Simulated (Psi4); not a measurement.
# CHF3 (trifluoromethane) at MP2/aug-pcseg-3 (density fitting, density fitting for correlation, sweep point 4), part 2 of 2

Psi4 1.11. Earlier steps stand in the parts before.

**3. The doublet cation**

Input file run.py:

```python
import psi4

psi4.set_memory(1600000000)
psi4.set_num_threads(1)
psi4.core.set_output_file('run.log', False)

mol = psi4.geometry("""
1 2
F     -0.667670    -0.332390     1.075060
C      0.018950     0.054610     0.006800
F      1.042420    -0.774930    -0.157420
F     -0.771270    -0.038770    -1.056390
H      0.377570     1.091490     0.131950
symmetry c1
""")

options = {'basis': 'aug-pcseg-3', 'reference': 'uhf', 'puream': True, 'scf_type': 'df', 'num_frozen_docc': 4, 'maxiter': 150}
psi4.set_options(options)

energy_value, wavefunction = psi4.energy("mp2", return_wfn=True)
print(f'total energy {energy_value:.8f} hartree = {energy_value * 27.211386:.5f} eV')
```

Command:

```bash
$ python run.py
```

run.log:

```text
=> Loading Basis Set <=

    Name: AUG-PCSEG-3
    Role: ORBITAL
    Keyword: BASIS

         ---------------------------------------------------------
                                   SCF
                              UHF Reference
                        1 Threads,   1525 MiB Core
         ---------------------------------------------------------

  ==> Geometry <==

    Molecular point group: c1
    Full point group: C1

    Geometry (in Angstrom), charge = 1, multiplicity = 2:

       Center              X                  Y                   Z               Mass
    ------------   -----------------  -----------------  -----------------  -----------------
         F           -0.568741112529    -0.046423411930     1.109650585143    18.998403162730
         C            0.117878887471     0.340576588070     0.041390585143    12.000000000000
         F            1.141348887471    -0.488963411930    -0.122829414857    18.998403162730
         F           -0.672341112529     0.247196588070    -1.021799414857    18.998403162730
         H            0.476498887471     1.377456588070     0.166540585143     1.007825032230

  Running in c1 symmetry.

  Rotational constants: A =      0.34820  B =      0.34814  C =      0.19125 [cm^-1]
  Rotational constants: A =  10438.85332  B =  10437.01953  C =   5733.48372 [MHz]
  Nuclear repulsion =  134.276546019310217

  Charge       = 1
  Multiplicity = 2
  Electrons    = 33
  Nalpha       = 17
  Nbeta        = 16

  ==> Algorithm <==

  SCF Algorithm Type is DF.
  DIIS enabled.
  MOM disabled.
  Fractional occupation disabled.
  Guess Type is SAD.
  Energy threshold   = 1.00e-08
  Density threshold  = 1.00e-08
  Integral threshold = 1.00e-12

  ==> Primary Basis <==

  Basis Set: AUG-PCSEG-3
    Blend: AUG-PCSEG-3
    Number of shells: 99
    Number of basis functions: 389
    Number of Cartesian functions: 502
    Spherical Harmonics?: true
    Max angular momentum: 4

   => Loading Basis Set <=

    Name: (AUG-PCSEG-3 AUX)
    Role: JKFIT
    Keyword: DF_BASIS_SCF

  ==> Integral Setup <==

  DFHelper Memory: AOs need 0.396 GiB; user supplied 1.118 GiB.
  SCF_SUBTYPE=INCORE selected. In-core MEM_DF algorithm will be used.
  Using in-core AOs.

  ==> MemDFJK: Density-Fitted J/K Matrices <==

    J tasked:                   Yes
    K tasked:                   Yes
    wK tasked:                   No
    Memory [MiB]:              1144
    Algorithm:                 Core
    Schwarz Cutoff:           1E-12
    Mask sparsity (%):       0.5406
    Fitting Condition:        1E-10

   => Auxiliary Basis Set <=

  Basis Set: (AUG-PCSEG-3 AUX)
    Blend: DEF2-UNIVERSAL-JKFIT
    Number of shells: 106
    Number of basis functions: 324
    Number of Cartesian functions: 388
    Spherical Harmonics?: true
    Max angular momentum: 4

  Minimum eigenvalue in the overlap matrix is 2.8126660062E-06.
  Reciprocal condition number of the overlap matrix is 2.4842844621E-07.
    Using symmetric orthogonalization.

  ==> Pre-Iterations <==

  SCF Guess: Superposition of Atomic Densities via on-the-fly atomic UHF (no occupation information).

   -------------------------
    Irrep   Nso     Nmo
   -------------------------
     A        389     389
   -------------------------
    Total     389     389
   -------------------------

  ==> Iterations <==

                           Total Energy        Delta E     RMS |[F,P]|

   @DF-UHF iter SAD:  -336.33939466010736   -3.36339e+02   0.00000e+00
   @DF-UHF iter   1:  -336.23683443636889    1.02560e-01   1.46099e-03 ADIIS/DIIS
   @DF-UHF iter   2:  -336.34222869123732   -1.05394e-01   9.53861e-04 ADIIS/DIIS
   @DF-UHF iter   3:  -336.38379763596726   -4.15689e-02   1.68700e-04 ADIIS/DIIS
   @DF-UHF iter   4:  -336.38631825317111   -2.52062e-03   6.64816e-05 DIIS
   @DF-UHF iter   5:  -336.38694423700258   -6.25984e-04   2.60242e-05 DIIS
   @DF-UHF iter   6:  -336.38710686012809   -1.62623e-04   9.84266e-06 DIIS
   @DF-UHF iter   7:  -336.38713240056245   -2.55404e-05   3.62820e-06 DIIS
   @DF-UHF iter   8:  -336.38713637222475   -3.97166e-06   1.32548e-06 DIIS
   @DF-UHF iter   9:  -336.38713683453739   -4.62313e-07   6.35201e-07 DIIS
   @DF-UHF iter  10:  -336.38713694040860   -1.05871e-07   3.75815e-07 DIIS
   @DF-UHF iter  11:  -336.38713696957620   -2.91676e-08   1.81839e-07 DIIS
   @DF-UHF iter  12:  -336.38713698551237   -1.59362e-08   1.26689e-07 DIIS
   @DF-UHF iter  13:  -336.38713699398119   -8.46882e-09   1.10551e-07 DIIS
   @DF-UHF iter  14:  -336.38713700251469   -8.53350e-09   1.05590e-07 DIIS
   @DF-UHF iter  15:  -336.38713701303197   -1.05173e-08   1.02057e-07 DIIS
   @DF-UHF iter  16:  -336.38713704083705   -2.78051e-08   9.31636e-08 DIIS
   @DF-UHF iter  17:  -336.38713711973105   -7.88940e-08   6.28196e-08 DIIS
   @DF-UHF iter  18:  -336.38713716462053   -4.48895e-08   3.93100e-08 DIIS
   @DF-UHF iter  19:  -336.38713717291705   -8.29652e-09   2.61968e-08 DIIS
   @DF-UHF iter  20:  -336.38713717574518   -2.82813e-09   2.03106e-08 DIIS
   @DF-UHF iter  21:  -336.38713717667275   -9.27571e-10   1.53573e-08 DIIS
   @DF-UHF iter  22:  -336.38713717728172   -6.08964e-10   1.30971e-08 DIIS
   @DF-UHF iter  23:  -336.38713717736971   -8.79936e-11   1.19791e-08 DIIS
   @DF-UHF iter  24:  -336.38713717753683   -1.67120e-10   1.16736e-08 DIIS
   @DF-UHF iter  25:  -336.38713717769787   -1.61037e-10   1.09448e-08 DIIS
   @DF-UHF iter  26:  -336.38713717810163   -4.03759e-10   9.65326e-09 DIIS
  Energy and wave function converged.

  ==> Post-Iterations <==

   @Spin Contamination Metric:   3.269925675E-02
   @S^2 Expected:                7.500000000E-01
   @S^2 Observed:                7.826992568E-01
   @S   Expected:                5.000000000E-01
   @S   Observed:                5.000000000E-01

    Orbital Energies [Eh]
    ---------------------

    Alpha Occupied:

       1A    -26.698799     2A    -26.696567     3A    -26.696093
       4A    -11.871894     5A     -2.082458     6A     -1.987531
       7A     -1.986093     8A     -1.361967     9A     -1.207988
      10A     -1.166104    11A     -1.165412    12A     -1.061768
      13A     -1.061002    14A     -1.003524    15A     -1.003145
      16A     -0.996238    17A     -0.987500

    Alpha Virtual:

      18A     -0.136352    19A     -0.094530    20A     -0.094476
      21A     -0.090331    22A     -0.051786    23A     -0.043157
      24A     -0.043104    25A     -0.037649    26A     -0.031790
      27A     -0.031769    28A     -0.024003    29A     -0.023941
      30A     -0.016036    31A      0.013683    32A      0.017130
      33A      0.017201    34A      0.019381    35A      0.038828
      36A      0.038932    37A      0.047888    38A      0.062562
      39A      0.062599    40A      0.063223    41A      0.086786
      42A      0.102491    43A      0.102569    44A      0.108743
      45A      0.113678    46A      0.113827    47A      0.127233
      48A      0.127310    49A      0.134185    50A      0.159820
      51A      0.159846    52A      0.172238    53A      0.172387
      54A      0.173528    55A      0.180024    56A      0.183102
      57A      0.204460    58A      0.204463    59A      0.212694
      60A      0.212811    61A      0.213369    62A      0.238351
      63A      0.246923    64A      0.282813    65A      0.287625
      66A      0.287710    67A      0.316254    68A      0.316538
      69A      0.316597    70A      0.329196    71A      0.329205
      72A      0.336672    73A      0.344160    74A      0.344255
      75A      0.353440    76A      0.355076    77A      0.355087
      78A      0.370999    79A      0.372613    80A      0.372683
      81A      0.387657    82A      0.396225    83A      0.396252
      84A      0.423560    85A      0.423594    86A      0.450677
      87A      0.456612    88A      0.463319    89A      0.463355
      90A      0.477814    91A      0.477819    92A      0.491931
      93A      0.497746    94A      0.506444    95A      0.506507
      96A      0.514218    97A      0.527972    98A      0.528306
[... 84 lines of this table left out ...]
     351A     12.368197   352A     12.368565   353A     12.502543
     354A     12.871479   355A     12.872410   356A     12.906718
     357A     12.999265   358A     13.015603   359A     13.068092
     360A     13.069085   361A     13.208507   362A     13.208956
     363A     16.923802   364A     16.924050   365A     17.368107
     366A     17.459788   367A     17.459942   368A     19.712063
     369A     19.712154   370A     20.620612   371A     26.585046
     372A     27.646135   373A     27.652170   374A     27.653676
     375A     27.681119   376A     27.683728   377A     27.685078
     378A     27.923849   379A     27.936519   380A     27.937898
     381A     27.963696   382A     28.027040   383A     28.027714
     384A     28.177633   385A     28.178530   386A     28.579175
     387A     58.366334   388A     58.739336   389A     58.741218

    Beta Occupied:

       1A    -26.684208     2A    -26.682410     3A    -26.682030
       4A    -11.872378     5A     -2.046155     6A     -1.944398
       7A     -1.943973     8A     -1.281059     9A     -1.139513
      10A     -1.139429    11A     -1.121472    12A     -1.000848
      13A     -1.000599    14A     -0.973981    15A     -0.928917
      16A     -0.927471

    Beta Virtual:

      17A     -0.505185    18A     -0.127236    19A     -0.090904
      20A     -0.090900    21A     -0.088292    22A     -0.044841
      23A     -0.038503    24A     -0.038483    25A     -0.036628
      26A     -0.031763    27A     -0.031740    28A     -0.021373
      29A     -0.021347    30A     -0.014283    31A      0.014693
      32A      0.018842    33A      0.018890    34A      0.019394
      35A      0.044591    36A      0.044626    37A      0.058528
      38A      0.066243    39A      0.067243    40A      0.067267
      41A      0.091706    42A      0.104157    43A      0.104257
      44A      0.112234    45A      0.112408    46A      0.113058
      47A      0.129681    48A      0.129736    49A      0.141816
      50A      0.159828    51A      0.159853    52A      0.173752
      53A      0.173882    54A      0.176495    55A      0.179971
      56A      0.185919    57A      0.205113    58A      0.205131
      59A      0.214918    60A      0.214981    61A      0.219397
      62A      0.247081    63A      0.260713    64A      0.285645
      65A      0.287489    66A      0.287575    67A      0.315301
      68A      0.315391    69A      0.318676    70A      0.329084
      71A      0.329096    72A      0.343198    73A      0.344573
      74A      0.344667    75A      0.353446    76A      0.356517
      77A      0.356524    78A      0.372524    79A      0.372591
      80A      0.375020    81A      0.391741    82A      0.399225
      83A      0.399291    84A      0.426685    85A      0.426733
      86A      0.450533    87A      0.458925    88A      0.464502
      89A      0.464540    90A      0.478199    91A      0.478205
      92A      0.493035    93A      0.497653    94A      0.507018
      95A      0.507074    96A      0.522118    97A      0.531123
[... 84 lines of this table left out ...]
     350A     12.187856   351A     12.375927   352A     12.376309
     353A     12.511345   354A     12.880091   355A     12.880876
     356A     12.913003   357A     13.010994   358A     13.019648
     359A     13.076141   360A     13.076948   361A     13.214343
     362A     13.214783   363A     16.924179   364A     16.924375
     365A     17.372776   366A     17.459346   367A     17.459476
     368A     19.714526   369A     19.714616   370A     20.622981
     371A     26.586486   372A     27.654506   373A     27.663138
     374A     27.664356   375A     27.690283   376A     27.693184
     377A     27.694298   378A     27.927930   379A     27.948088
     380A     27.949084   381A     27.976923   382A     28.031508
     383A     28.032103   384A     28.184632   385A     28.185412
     386A     28.584806   387A     58.373794   388A     58.746719
     389A     58.748436

    Final Occupation by Irrep:
              A
    DOCC [    16 ]
    SOCC [     1 ]
    NA   [    17 ]
    NB   [    16 ]

  @DF-UHF Final Energy:  -336.38713717810163

   => Energetics <=

    Nuclear Repulsion Energy =            134.2765460193102172
    One-Electron Energy =                -724.9244415475961887
    Two-Electron Energy =                 254.2607583501843465
    Total Energy =                       -336.3871371781016251

  UHF NO Occupations:
  HONO-2 :   15  A 1.9943570
  HONO-1 :   16  A 1.9940911
  HONO-0 :   17  A 1.0000000
  LUNO+0 :   18  A 0.0059089
  LUNO+1 :   19  A 0.0056430
  LUNO+2 :   20  A 0.0044135
  LUNO+3 :   21  A 0.0001104

Computation Completed

Properties will be evaluated at   0.000000,   0.000000,   0.000000 [a0]

Properties computed using the SCF density matrix

 Multipole Moments:

 ------------------------------------------------------------------------------------
     Multipole            Electronic (a.u.)      Nuclear  (a.u.)        Total (a.u.)
 ------------------------------------------------------------------------------------

 L = 1.  Multiply by 2.5417464519 to convert [e a0] to [Debye]
 Dipole X            :         -0.0965348            0.5407870            0.4442523
 Dipole Y            :         -0.2674686            1.5631890            1.2957204
 Dipole Z            :         -0.0403267            0.1891236            0.1487969
 Magnitude           :                                                    1.3778214

 ------------------------------------------------------------------------------------

	total time  =         10 seconds =       0.17 minutes

  //>>>>>>>>>>>>>>>>>>>>>>>>>>>>>>>>>>>//
  //               DFMP2               //
  //<<<<<<<<<<<<<<<<<<<<<<<<<<<<<<<<<<<//

   => Loading Basis Set <=

    Name: (AUG-PCSEG-3 AUX)
    Role: RIFIT
    Keyword: DF_BASIS_MP2

	 --------------------------------------------------------
	                          DF-MP2
	      2nd-Order Density-Fitted Moller-Plesset Theory
	              UMP2 Wavefunction,   1 Threads

	 --------------------------------------------------------

	 --------------------------------------------------------
	                 NBF =   389, NAUX =   693
	 --------------------------------------------------------
	   CLASS    FOCC     OCC    AOCC    AVIR     VIR    FVIR
	   ALPHA       4      17      13     372     372       0
	    BETA       4      16      12     373     373       0
	 --------------------------------------------------------

	-----------------------------------------------------------
	 ==================> DF-MP2 Energies <====================
	-----------------------------------------------------------
	 Reference Energy          =    -336.3871371781016251 [Eh]
	 Singles Energy            =      -0.0000000000000000 [Eh]
	 Same-Spin Energy          =      -0.2562710754830841 [Eh]
	 Opposite-Spin Energy      =      -0.7247608246899891 [Eh]
	 Correlation Energy        =      -0.9810319001730733 [Eh]
	 Total Energy              =    -337.3681690782747182 [Eh]
	-----------------------------------------------------------
	 ================> DF-SCS-MP2 Energies <==================
	-----------------------------------------------------------
	 SCS Same-Spin Scale       =       0.3333333333333333 [-]
	 SCS Opposite-Spin Scale   =       1.2000000000000000 [-]
	 SCS Same-Spin Energy      =      -0.0854236918276947 [Eh]
	 SCS Opposite-Spin Energy  =      -0.8697129896279869 [Eh]
	 SCS Correlation Energy    =      -0.9551366814556816 [Eh]
	 SCS Total Energy          =    -337.3422738595572810 [Eh]
	-----------------------------------------------------------

	total time  =          3 seconds =       0.05 minutes
```

The script printed:

```text
total energy -337.36816908 hartree = -9180.25547 eV
```

Run time: 14 s. Hardware: 1 thread of Intel Xeon 6975P-C (Granite Rapids), shared host; peak memory 1.1 GiB.

**4. Results**

The summary covers parts 1 to 2.

Level: MP2/aug-pcseg-3 (density fitting, density fitting for correlation, sweep point 4), 4 core orbitals frozen.

| quantity | value |
| --- | --- |
| singlet CHF3: total energy | -337.91742 Eh |
| singlet CHF3: HOMO energy (Hartree–Fock orbitals) | -16.19 eV |
| singlet CHF3: LUMO energy (Hartree–Fock orbitals) | 0.52 eV |
| singlet CHF3: HOMO–LUMO gap (Hartree–Fock orbitals) | 16.71 eV |
| singlet CHF3: correlation energy (4 core orbitals frozen) | -980.4 mEh |
| doublet cation: total energy | -337.36817 Eh |
| doublet cation: HOMO energy (Hartree–Fock orbitals) (highest over α and β) | -25.24 eV |
| doublet cation: LUMO energy (Hartree–Fock orbitals) (lowest over α and β) | -13.75 eV |
| doublet cation: correlation energy (4 core orbitals frozen) | -981.0 mEh |
| doublet cation: ⟨S²⟩ of the reference determinant | 0.783 |
| vertical ionisation energy (to the doublet cation) | 14.946 eV |

In words: The vertical ionisation energy comes to 14.95 eV (345 kcal/mol).
